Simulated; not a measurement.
Input for the program: R-PBE/def2-TZVPPD on CHN (SMILES C#N) with ghost functions, monomers drawn apart or pushed together. Files ending in .json are basis or fitting sets from the Basis Set Exchange.

Input:
```yaml
crystal:
  periodic: [false, false, false]
  atoms:
    - {symbol: C, position_ang: [-0.25736709, -0.19977454, 3.12320961]}
    - {symbol: N, position_ang: [-0.28917011, 0.19456352, 4.19944268]}
    - {symbol: H, position_ang: [-0.22694315, -0.55425424, 2.11203248]}
basis:
  gaussian:
    orbitals: def2-TZVPPD.json
    ghost_atoms:
      - {symbol: C, position_ang: [-0.08324116, 0.48591725, -0.50535480]}
      - {symbol: F, position_ang: [-0.15483518, -0.67060525, 0.28178622]}
      - {symbol: H, position_ang: [0.83967750, 0.44876088, -1.08227253]}
      - {symbol: H, position_ang: [-0.94935309, 0.50293220, -1.16531418]}
      - {symbol: H, position_ang: [-0.08756066, 1.35383493, 0.15366398]}
hamiltonian:
  xc: {name: PBE}
scf: {lower_state_search: off}
```

It printed:

```
WARN dft: RAYON_NUM_THREADS=1 ignored (pool sized by the plan → 1); use --threads N
Functional definition: PBE
these checks for a lower state are left out or cut short: stability, starts, cluster_reference, orbital_swaps, neighbouring_geometries, increment
integrals: 0.09 GiB planned
916 factors; their error is unknown
mean field: 0.83 GiB planned
mean field evaluation 1: about -2535.4567 eV, gradient 4.7e1 eV
mean field evaluation 2: about -2519.5415 eV, gradient 9.1e1 eV
mean field evaluation 4: about -2540.0870 eV, gradient 3.9e0 eV
mean field evaluation 8: about -2540.1191 eV, gradient 4.7e-2 eV
mean field -2540.11909530 eV, -93.3476549979 hartree, gradient 3.3e-6 eV, S^2 0.000000; 0 other end points of the search recorded, 0 dependent functions left out
reference -2540.11912683 eV, -93.3476561564 hartree; 7, 7 occupied and 212, 212 virtual orbitals, 916 factors
Total energy: -2540.11912683 eV, -93.3476561564 hartree
Checks for a lower state left out: stability, starts, cluster_reference, orbital_swaps, neighbouring_geometries, increment
```

The run converged.

Cost: about 2.3 core-seconds (a rough figure).
